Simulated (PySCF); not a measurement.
# doublet [HNO3]+ at 3 levels

Aim: a comparison of 3 runs (UM06-2X/6-311+G**, UM06-L/6-311+G**, UPBE0/6-311+G**) of doublet [HNO3]+. 

The calculation is run with PySCF 2.14.0.

1 further run of the same task is left out (set aside as unsound or not needed).

### Step 1. The molecule

The species is [HNO3]+ (5 atoms), meant as a doublet with charge +1. As SMILES of the parent species, `O=NOO`. The coordinates come from a GFN2-xTB relaxation. That shape belongs to the parent species and isn't relaxed for this state.

Bond lengths: O1–N2 1.201 Å, N2–O3 1.273 Å, O3–O4 1.436 Å, O4–H5 0.984 Å. Angles: O1–N2–O3 119.9°, N2–O3–O4 119.3°, O3–O4–H5 102.4°.

### Step 2. The energy at UM06-2X/6-311+G(d,p) (run 1)

Contents of start.xyz:

```xyz
5
HNO3
O      0.065910    -0.913420     1.047340
N     -0.887330    -0.616080     0.379900
O     -0.768700     0.249290    -0.545570
O      0.510450     0.860430    -0.776300
H      1.079670     0.419780    -0.105350
```

Contents of job.py:

```python
from pyscf import gto, dft

mol = gto.M(
    atom='start.xyz',
    basis='6-311+g**',
    charge=1,
    spin=1,
    max_memory=1860,
    verbose=3,
)

mf = dft.UKS(mol)
mf.xc = 'm06-2x'
mf.grids.level = 5
mf.conv_tol = 1e-10
mf.kernel()
if not mf.converged:
    mf = mf.newton().run(mf.mo_coeff, mf.mo_occ)

e_final = mf.e_tot
print('E(%s) = %.9f' % ('M06-2X', e_final))
```

Command:

```console
$ OMP_NUM_THREADS=1 python job.py
```

What it wrote:

```text
converged SCF energy = -280.358987010013  <S^2> = 0.76592983  2S+1 = 2.0158669
E(M06-2X) = -280.358987010
```

Wall time 87 s (1 thread of Arm Neoverse V2, shared host); peak memory 0.52 GiB.

### Step 3. A single-point energy at UM06-L/6-311+G(d,p) (run 2)

Contents of calc.py:

```python
from pyscf import gto, dft

molecule = gto.M(
    atom='''
O        0.065910      -0.913420       1.047340
N       -0.887330      -0.616080       0.379900
O       -0.768700       0.249290      -0.545570
O        0.510450       0.860430      -0.776300
H        1.079670       0.419780      -0.105350
''',
    basis='6-311+g**',
    verbose=3,
    spin=1,
    charge=1,
    max_memory=1860,
)

ks = dft.UKS(molecule, xc='m06-l')
ks.grids.level = 5
ks.conv_tol = 1e-10
ks.kernel()
if not ks.converged:
    ks = ks.newton().run(ks.mo_coeff, ks.mo_occ)

e_final = ks.e_tot
print('Final energy', e_final)
```

Command:

```console
$ OMP_NUM_THREADS=1 python calc.py
```

What it wrote:

```text
WARN: HOMO -0.299929088205074 >= LUMO -0.29992908820507

converged SCF energy = -280.463878266357  <S^2> = 0.75949433  2S+1 = 2.0094719
Final energy -280.4638782663568
```

It took 93 s on 1 thread of Arm Neoverse V2, shared host; peak memory 0.52 GiB.

### Step 4. The energy at UPBE0/6-311+G(d,p) (run 3)

Contents of run.py:

```python
from pyscf import gto, dft

mol = gto.Mole()
mol.atom = '''
O      0.065910    -0.913420     1.047340
N     -0.887330    -0.616080     0.379900
O     -0.768700     0.249290    -0.545570
O      0.510450     0.860430    -0.776300
H      1.079670     0.419780    -0.105350
'''
mol.spin = 1
mol.max_memory = 1860
mol.basis = '6-311+g**'
mol.charge = 1
mol.verbose = 4
mol.build()

calc0 = dft.UKS(mol, xc='pbe0')
calc0.conv_tol = 1e-10
calc0.grids.level = 5
calc0.kernel()
if not calc0.converged:
    calc0 = calc0.newton().run(calc0.mo_coeff, calc0.mo_occ)

energy = calc0.e_tot
print(f'total energy: {energy:.8f} hartree')
```

Command:

```console
$ OMP_NUM_THREADS=1 python run.py
```

What it wrote:

```text
PySCF version 2.14.0

[INPUT] num. atoms = 5
[INPUT] num. electrons = 31
[INPUT] charge = 1
[INPUT] spin (= nelec alpha-beta = 2S) = 1
[INPUT] symmetry False subgroup None
[INPUT] Mole.unit = angstrom
[INPUT] Symbol           X                Y                Z      unit          X                Y                Z       unit  Magmom
[INPUT]  1 O      0.065910000000  -0.913420000000   1.047340000000 AA    0.124551848870  -1.726113636700   1.979185759302 Bohr   0.0
[INPUT]  2 N     -0.887330000000  -0.616080000000   0.379900000000 AA   -1.676810682110  -1.164222470822   0.717906954722 Bohr   0.0
[INPUT]  3 O     -0.768700000000   0.249290000000  -0.545570000000 AA   -1.452632471953   0.471089825593  -1.030977881779 Bohr   0.0
[INPUT]  4 O      0.510450000000   0.860430000000  -0.776300000000 AA    0.964610700284   1.625977049360  -1.466994390500 Bohr   0.0
[INPUT]  5 H      1.079670000000   0.419780000000  -0.105350000000 AA    2.040280604909   0.793269232570  -0.199082647223 Bohr   0.0

[... 40 lines left out ...]
WARN: HOMO -0.299428406677749 >= LUMO -0.299428406677748
[... 86 lines left out ...]
converged SCF energy = -280.190838143545  <S^2> = 0.761751  2S+1 = 2.0117167
total energy: -280.19083814 hartree
```

It took 38 s on 1 thread of Arm Neoverse V2, shared host; peak memory 0.48 GiB.

### Step 5. The series

| run | level | energy (Eh) | HOMO energy (eV) | LUMO energy (eV) | ⟨S²⟩ | wall time |
| --- | --- | --- | --- | --- | --- | --- |
| 1 | UM06-2X/6-311+G** | -280.358987 | -19.20 | -13.54 | 0.766 | 87 s |
| 2 | UM06-L/6-311+G** | -280.463878 | -16.06 | -15.63 | 0.759 | 93 s |
| 3 | UPBE0/6-311+G** | -280.190838 | -17.47 | -14.53 | 0.762 | 38 s |

### Step 6. Results

| quantity | value |
| --- | --- |
| run 3: total energy | -280.19084 Eh |
| run 3: HOMO energy (highest over α and β) | -17.47 eV |
| run 3: LUMO energy (lowest over α and β) | -14.53 eV |
| run 3: ⟨S²⟩ | 0.762 |

**Reading.** Totals of different functionals can't be ranked against each other. All runs together took 3.6 min, the longest 93 s.
